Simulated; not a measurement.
H₂Ge–Ge⁺, doublet in cc-pVDZ: errors against UCCSDT(Q)

Geometry: that of the H2Ge–Ge, singlet, kept fixed.

```yaml
atoms:
  - { symbol: Ge, position_ang: [0.0000, 0.0000, 1.1169] }
  - { symbol: Ge, position_ang: [0.0000, 0.0000, -1.1723] }
  - { symbol: H, position_ang: [0.0000, 1.2621, 1.9962] }
  - { symbol: H, position_ang: [0.0000, -1.2621, 1.9962] }
```

Basis cc-pVDZ. Correlated methods freeze the noble-gas cores and the filled d shells of p-block atoms, which leaves 9 electrons in 36 orbitals. R marks a restricted (for open shells ROHF) determinant, U an unrestricted one. Active spaces: valence = (9e, 10o) chosen from the atoms' valence shells. No spin–orbit coupling is included, and no scalar relativity.

Full CI isn't at hand for all of this; UCCSDT(Q) serves as the reference, and is uncertain by about the last step of the cluster series. The frozen core follows each run's orbitals, which can shift R against U totals by a few meV for light atoms and by up to 0.1 eV past Ca.

The UHF ⟨S²⟩ is 0.758 and the T1 diagnostic (RCCSD) is 0.0204. The largest doubles amplitude (RCCSD) is 0.069. The T1 diagnostic (UCCSD) is 0.0191.

| level | E − E(RHF) (eV) |
| --- | --- |
| UHF | -0.0577 |
| UMP2 | -3.5409 |
| UCCSD | -4.5267 |
| UCCSD(T) | -4.6577 |

Question: Estimate how far UCCSDT(Q) in cc-pVDZ lies from UCCSD(T). The table doesn't fix it; the size of (T) and the diagnostics are the guide.

Answer: UCCSDT(Q) in cc-pVDZ lies 0.92 kcal/mol below UCCSD(T), which is 30 % of the (T) step (-3.02 kcal/mol). The diagnostics give no warning, yet the rest is a sizeable part of (T).

The other levels:

```
 level  E − E(UCCSDT(Q)) (kcal/mol)  share of correlation (%)  wall time
UCCSDT                         0.15                     99.86          –
```

The correlation energy at UCCSDT(Q), counted from RHF, is -4.697 eV. That run took 38 s on 1 thread of Arm Neoverse V2, shared host.

Run but not shown, since their state or frozen core can't be matched to the reference's or they repeat it: RHF, RMP2, CISD, RCCSD, RCCSD(T), BCCD(T), RCCSDT, RCCSDT(Q), CASSCF (valence space), NEVPT2 (valence space), MRCISD (valence space), MRCISD+Q (valence space).

Times hold each run's SCF and search for its determinant on a shared host, so for small cases they say little of a method's own cost; they ran on 1 thread of Arm Neoverse V2.

Natural occupations of CASSCF (valence space) about the gap: 1.984 1.972 1.965 1.915 0.993 0.053 0.040 0.033 0.026 0.019; effectively unpaired electrons, Σ n²(2−n)², 1.06.
